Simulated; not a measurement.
Input (PBE0/6-31G*):

Input:
```yaml
crystal:
  periodic: [false, false, false]
  atoms:
    - {symbol: C, position_ang: [-0.00717952, -0.17649498, 1.18877778]}
    - {symbol: N, position_ang: [0.04667122, 0.63032333, 0.00383616]}
    - {symbol: C, position_ang: [-0.01782633, -0.16122431, -1.19083315]}
    - {symbol: H, position_ang: [0.82239004, -0.89994531, 1.21610482]}
    - {symbol: H, position_ang: [0.04344444, 0.44786648, 2.08044412]}
    - {symbol: H, position_ang: [-0.93390440, -0.76995637, 1.22479698]}
    - {symbol: H, position_ang: [0.81142397, -0.88421671, -1.23486430]}
    - {symbol: H, position_ang: [0.02485300, 0.47453211, -2.07483039]}
    - {symbol: H, position_ang: [-0.94487047, -0.75422777, -1.22617215]}
basis:
  gaussian:
    orbitals: 6-31G*
hamiltonian:
  xc: {name: PBE0}
magnetization: {spin_polarized: true, initial_magnetization: 1}
```

Output:

```
Functional definition: PBE0
integrals: 0.02 GiB planned
621 factors; integrals over basis functions are off by at most 5.4e-4 eV
mean field: 0.21 GiB planned
mean field evaluation 1: about -3651.6553 eV, gradient 2.7e1 eV
mean field evaluation 2: about -3651.5477 eV, gradient 2.8e1 eV
mean field evaluation 4: about -3655.3518 eV, gradient 1.4e0 eV
mean field evaluation 8: about -3655.5968 eV, gradient 2.7e-2 eV
mean field evaluation 16: about -3655.5969 eV, gradient 2.1e-5 eV
mean field -3655.59686807 eV, -134.3407070492 hartree, gradient 1.8e-5 eV, S^2 0.754163; 0 other end points of the search recorded, 0 dependent functions left out
reference -3655.59688226 eV, -134.3407075704 hartree; 13, 12 occupied and 44, 45 virtual orbitals, 621 factors
Total energy: -3655.59688226 eV, -134.3407075704 hartree
```

It need not be the lowest isomer of its formula.
